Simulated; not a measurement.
**MgBH (singlet): the correlation ladder at distance B1–H3 = 1.325 Å, cc-pVDZ**

How much of the correlation energy of MgBH (singlet) does each wave-function method recover here?

Program: an electronic-structure code, Gaussian basis. Level of theory: cc-pVDZ, core rule «outside noble gas», up to 6 orbitals frozen. These are calculated values, not measurements.

The runs, in order: UHF; CCSD(T) on RHF; CCSD(T) on UHF; BCCD(T) on RHF; CISD; CCSDT(Q) on RHF; CCSDT(Q) on UHF; CASSCF and MRCISD+Q, 2 electrons in 2 orbitals; CASSCF and NEVPT2, 2 electrons in 2 orbitals; CASSCF and MRCISD+Q, 6 electrons in 9 orbitals; CASSCF and NEVPT2, 6 electrons in 9 orbitals; Full CI.

22 further runs of the same task are left out: 6 for a known fault of the program, 13 that didn't finish, 3 set aside as unsound or not needed. Runs told in other sessions of the task aren't counted.

## (1) The geometry

The geometry derives from a PBE0/def2-TZVP stationary point (not a proven minimum). One bond is set to the value named and the two fragments are kept rigid.

3 atoms, charge 0, spin multiplicity 1.

Atoms are counted from 1 here; the program's logs count them from 0.

Bond lengths: B1–Mg2 2.396 Å, B1–H3 1.325 Å. Angles: Mg2–B1–H3 107.0°.

## (2) UHF

Contents of in.yaml:

```yaml
crystal:
  periodic: [false, false, false]
  atoms:
    - {symbol: B, position_ang: [0.000000, -0.192270, 1.589847]}
    - {symbol: Mg, position_ang: [0.000000, 0.042766, -0.794216]}
    - {symbol: H, position_ang: [0.000000, 1.031034, 2.098915]}
basis:
  gaussian: {orbitals: cc-pVDZ}
magnetization: {spin_polarized: true, initial_magnetization: 0}
hamiltonian: {xc: hf}
output: {orbitals: {seedname: orbitals}}
```

Command:

```sh
$ dft run in.yaml --threads 1 --pin off --events-out ev --progress --plain --max-ram 2393MiB
```

After this run come: CCSD(T) on RHF; CCSD(T) on UHF; BCCD(T) on RHF; CISD; CCSDT(Q) on RHF; CCSDT(Q) on UHF; CASSCF and MRCISD+Q, 2 electrons in 2 orbitals; CASSCF and NEVPT2, 2 electrons in 2 orbitals; CASSCF and MRCISD+Q, 6 electrons in 9 orbitals; CASSCF and NEVPT2, 6 electrons in 9 orbitals; Full CI.

Q: Predict the results of all the runs planned. Wanted: FCI from the RHF energy; RMP2 from FCI; UMP2 from FCI; RCCSD from FCI; RCCSD(T) from FCI; UCCSD(T) from FCI; RCCSDT(Q) from FCI; UCCSDT(Q) from FCI; NEVPT2 pair from FCI.

The runs gave:

| quantity | value |
| --- | --- |
| FCI from the RHF energy | -3.9337 eV |
| RMP2 from FCI | +1203.9 meV |
| UMP2 from FCI | +1158.2 meV |
| RCCSD from FCI | +213.9 meV |
| RCCSD(T) from FCI | +46.0 meV |
| UCCSD(T) from FCI | +134.2 meV |
| RCCSDT(Q) from FCI | +0.9 meV |
| UCCSDT(Q) from FCI | -1.5 meV |
| NEVPT2 pair from FCI | +851.9 meV |
| MRCISD+Q pair from FCI | +6.5 meV |
| NEVPT2 valence from FCI | +412.8 meV |
| levels within 1 kcal/mol (43 meV) | RCCSDT, UCCSDT, RCCSDT(Q), UCCSDT(Q), MRCISD+Q pair, MRCISD+Q valence |
| T1 diagnostic | 0.041 |
| effectively unpaired electrons | 0.47 |

**Reading.** RCCSD(T) lands +46.0 meV from the yardstick (1.2 % of the correlation energy). CCSD(T) misses by +46.0 meV on the restricted determinant and by +134.2 meV on the unrestricted one; the two need not hold the same state or core. The occupations show static correlation (0.47 effectively unpaired electrons where one determinant has 0). Of the multireference levels listed MRCISD+Q pair comes nearest in total energy (+6.5 meV), which doesn't show that its space is the better one. These misses are within one basis, not against nature.

Cost: 12 timed runs behind this (inputs of 3 atoms) took 0.63 to 51 s of wall time each (median 1.5 s), on one thread of Intel Xeon at 2.6 GHz. Among them: BCCD(T)/cc-pVDZ, 0.73 s; CCSD(T)/cc-pVDZ (2 runs), 0.84 to 4.5 s each; CCSDT(Q)/cc-pVDZ (2 runs), 2.2 to 10 s each. This isn't a like-for-like benchmark. The hosts were shared with other jobs. The program was a development build.
